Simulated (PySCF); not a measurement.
# One shape, several levels: C5H8 (cis-1,3-Pentadiene)

Wanted: a comparison of 6 runs (HF/3-21G, HF/def2-SVP, HF/6-311+G**, B3LYP/6-31G*, SVWN5/aug-cc-pVDZ) of C5H8 (cis-1,3-Pentadiene). The job is set up through a Python script.

The results are computed with PySCF 2.14.0.

## Step 1: Starting point

C5H8: 13 atoms, total charge 0, spin state singlet. As SMILES, `C=C/C=C\C`. The shape is that of a GFN2-xTB optimisation. This is one conformer, not always the lowest.

Bond lengths: C1–C2 1.329 Å, C2–C3 1.446 Å, C3–C4 1.334 Å, C4–C5 1.497 Å, C1–H6 1.078 Å, C1–H7 1.077 Å, C2–H8 1.081 Å, C3–H9 1.083 Å, C4–H10 1.082 Å, C5–H11 1.087 Å, C5–H12 1.090 Å, C5–H13 1.090 Å. Some angles: C1–C2–C3 123.3°, C2–C3–C4 125.3°, C3–C4–C5 125.4°, C1–C2–H8 119.8°, C3–C2–H8 116.9°, C2–C1–H6 121.5°, C2–C1–H7 122.1°, C2–C3–H9 115.5°, C4–C3–H9 119.2°, C3–C4–H10 118.7°.

## Step 2: Energy and gradient at HF/3-21G (run 1)

File run.py:

```python
# cis-1,3-Pentadiene
from pyscf import gto

mol = gto.M(
    atom='''
C     -0.052630     1.206930    -2.120810
C      0.193450     0.555150    -0.988710
C     -0.846290     0.078050    -0.104550
C     -0.643410    -0.576060     1.040590
C      0.694560    -0.930860     1.610250
H     -1.059680     1.417030    -2.443220
H      0.737330     1.555830    -2.763670
H      1.214730     0.360270    -0.691550
H     -1.860250     0.281250    -0.424610
H     -1.501670    -0.885630     1.621460
H      0.582560    -1.475440     2.544040
H      1.282130    -0.033670     1.805000
H      1.259170    -1.552860     0.915790
''',
    verbose=4,
    charge=0,
    max_memory=1860,
    spin=0,
    basis='3-21g',
)

mf = mol.RHF()
mf.conv_tol = 1e-10
mf.kernel()
if not mf.converged:
    mf = mf.newton().run(mf.mo_coeff, mf.mo_occ)

e_tot = mf.e_tot
print(f'total energy: {e_tot:.8f} hartree')
grad = mf.nuc_grad_method().kernel()
dip = mf.dip_moment()
pop, q = mf.mulliken_pop()
```

Run with:

```console
$ OMP_NUM_THREADS=1 python run.py
```

The program printed:

```text
PySCF version 2.14.0

[... 69 lines left out ...]
converged SCF energy = -192.877830390105
total energy: -192.87783039 hartree
[... 11 lines left out ...]
Dipole moment(X, Y, Z, Debye):  0.20484, -0.16787,  0.29227
[... 75 lines left out ...]
charge of   12H =      0.22208
```

Run time: 4.5 s. Hardware: 1 thread of Intel Xeon at 2.70GHz, shared host; peak memory 0.13 GiB.

## Step 3: Energy and gradient at HF/def2-SVP (run 2)

File job.py:

```python
# cis-1,3-Pentadiene
from pyscf import gto

molecule = gto.M(
    atom=[
    ('C', (-0.052630, 1.206930, -2.120810)),
    ('C', (0.193450, 0.555150, -0.988710)),
    ('C', (-0.846290, 0.078050, -0.104550)),
    ('C', (-0.643410, -0.576060, 1.040590)),
    ('C', (0.694560, -0.930860, 1.610250)),
    ('H', (-1.059680, 1.417030, -2.443220)),
    ('H', (0.737330, 1.555830, -2.763670)),
    ('H', (1.214730, 0.360270, -0.691550)),
    ('H', (-1.860250, 0.281250, -0.424610)),
    ('H', (-1.501670, -0.885630, 1.621460)),
    ('H', (0.582560, -1.475440, 2.544040)),
    ('H', (1.282130, -0.033670, 1.805000)),
    ('H', (1.259170, -1.552860, 0.915790)),
],
    max_memory=1860,
    verbose=3,
    charge=0,
    basis='def2-svp',
)

mf = molecule.RHF()
mf.conv_tol = 1e-10
mf.kernel()
if not mf.converged:
    mf = mf.newton().run(mf.mo_coeff, mf.mo_occ)

etot = mf.e_tot
print(f'total energy: {etot:.8f} hartree')
grad = mf.nuc_grad_method().kernel()
mf.analyze()
```

Run with:

```console
$ OMP_NUM_THREADS=1 python job.py
```

The program printed:

```text
converged SCF energy = -193.81690019857
[... 15 lines left out ...]
MO #6   energy= -1.09025242895505  occ= 2
[... 12 lines left out ...]
MO #19  energy= -0.312728874421472 occ= 2
[... 12 lines left out ...]
MO #32  energy= 0.510203760708829  occ= 0
[... 12 lines left out ...]
MO #45  energy= 0.87145963890938   occ= 0
[... 12 lines left out ...]
MO #58  energy= 1.19073783880845   occ= 0
[... 12 lines left out ...]
MO #71  energy= 1.92539093648902   occ= 0
[... 12 lines left out ...]
MO #84  energy= 2.2541157009764    occ= 0
[... 12 lines left out ...]
MO #97  energy= 2.85082131185676   occ= 0
[... 12 lines left out ...]
MO #110 energy= 3.78506600384959   occ= 0
[... 14 lines left out ...]
Dipole moment(X, Y, Z, Debye):  0.23079, -0.17202,  0.29811
```

It took 21 s on 1 thread of Intel Xeon at 2.70GHz, shared host; peak memory 0.26 GiB.

Runs 3 to 5 aren't shown in full; the table further down has their settings and results.

## Step 4: Energy and forces at SVWN5/aug-cc-pVDZ (run 6)

File input.py:

```python
from pyscf import gto, dft

mol = gto.M(
    atom='''
C     -0.099456     2.280767    -4.007750
C      0.365568     1.049081    -1.868391
C     -1.599256     0.147493    -0.197571
C     -1.215869    -1.088596     1.966430
C      1.312528    -1.759070     3.042931
H     -2.002505     2.677799    -4.617017
H      1.393352     2.940093    -5.222579
H      2.295507     0.680812    -1.306840
H     -3.515363     0.531485    -0.802397
H     -2.837745    -1.673598     3.064115
H      1.100879    -2.788178     4.807539
H      2.422875    -0.063627     3.410956
H      2.379486    -2.934480     1.730592
''',
    charge=0,
    verbose=4,
    basis='aug-cc-pvdz',
    unit='bohr',
    max_memory=1860,
)

myscf = dft.RKS(mol, xc='svwn')
myscf.grids.level = 5
myscf.conv_tol = 1e-10
myscf.kernel()
if not myscf.converged:
    myscf = myscf.newton().run(myscf.mo_coeff, myscf.mo_occ)

etot = myscf.e_tot
print('Final energy', etot)
grad = myscf.nuc_grad_method().kernel()
myscf.analyze()
```

Run with:

```console
$ OMP_NUM_THREADS=1 python input.py
```

The program printed:

```text
PySCF version 2.14.0

[... 110 lines left out ...]
MO #3   energy= -9.77801292357738  occ= 2
[... 22 lines left out ...]
MO #26  energy= 0.0256670866522224 occ= 0
[... 22 lines left out ...]
MO #49  energy= 0.188037213999313  occ= 0
[... 22 lines left out ...]
MO #72  energy= 0.401201287342172  occ= 0
[... 22 lines left out ...]
MO #95  energy= 0.605898050942496  occ= 0
[... 22 lines left out ...]
MO #118 energy= 1.02189725712832   occ= 0
[... 22 lines left out ...]
MO #141 energy= 1.5564701624298    occ= 0
[... 22 lines left out ...]
MO #164 energy= 2.04103295594937   occ= 0
[... 22 lines left out ...]
MO #187 energy= 3.47248010501865   occ= 0
[... 203 lines left out ...]
Dipole moment(X, Y, Z, Debye):  0.26480, -0.23750,  0.41377
```

Wall time 1.7 min (1 thread of Intel Xeon at 2.70GHz, shared host); peak memory 1.9 GiB.

## Step 5: Overview of the runs

```csv
run,level,integration grid,Cartesian functions,energy (Eh),dipole moment (D),HOMO energy (eV),LUMO energy (eV),wall time
1,HF/3-21G,–,no,-192.877830,0.39,-8.41,3.45,4.5 s
2,HF/def2-SVP,–,no,-193.816900,0.41,-8.51,3.16,21 s
3,HF/6-311+G**,–,no,-194.005543,0.47,-8.51,1.88,43 s
4,B3LYP/6-31G* (spherical functions),5,no,-195.302941,0.43,-5.94,-0.50,41 s
5,B3LYP/6-31G* (Cartesian functions),5,yes,-195.306930,0.43,-5.94,-0.50,42 s
6,SVWN5/aug-cc-pVDZ,5,no,-193.464917,0.55,-5.70,-1.96,1.7 min
```

## Step 6: What came out

| quantity | value |
| --- | --- |
| run 6: total energy | -193.46492 Eh |
| run 6: dipole moment | 0.55 D |
| run 6: HOMO energy | -5.70 eV |
| run 6: LUMO energy | -1.96 eV |
| run 6: HOMO–LUMO gap | 3.74 eV |
| run 6: largest force on an atom | 1.078 eV/Å |

In words: The dipole moment (its size) runs from 0.39 D (HF/3-21G) to 0.55 D (SVWN5/aug-cc-pVDZ). The two ends differ in method and basis. The HOMO–LUMO gap runs from 3.74 eV (SVWN5/aug-cc-pVDZ) to 11.86 eV (HF/3-21G). Totals of different functionals can't be ranked against each other. All runs together took 4.2 min, the longest 1.7 min.
